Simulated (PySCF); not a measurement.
Gas-phase reaction: 2 AlH(CH3)2 + O2 = 2 Al(CH3)2OH

Energies from PySCF, thermal terms from the rigid-rotor harmonic-oscillator model, ideal gas at 1 bar. † marks an energy on the PBE0/def2-TZVP geometry and frequencies; other levels use their own. 6-31G* has spherical d functions here. Open shells (unrestricted): O2 (multiplicity 3); the rest are closed-shell singlets. B3LYP is the form with VWN-RPA correlation. AlH(CH3)2, Al(CH3)2OH: computed as isolated molecules; such fragments, hydroxides, amides, oligomers or adducts are transient or little studied in the gas.

| level | ΔH°(298 K), kJ |
|---|---|
| B3LYP/def2-TZVP† | ___ |
| HF/6-31G* | -598 |
| HF/def2-TZVP† | -647 |
| M06-2X/def2-TZVP† | -754 |
| PBE/def2-SVP | ___ |
| PBE0/def2-QZVP† | -710 |
| ωB97X-V/def2-TZVP† | ___ |

### Question
Some entries are withheld; supply them.

### Answer

- B3LYP/def2-TZVP†, ΔH°(298 K), kJ: -697
- PBE/def2-SVP, ΔH°(298 K), kJ: -650
- ωB97X-V/def2-TZVP†, ΔH°(298 K), kJ: -700
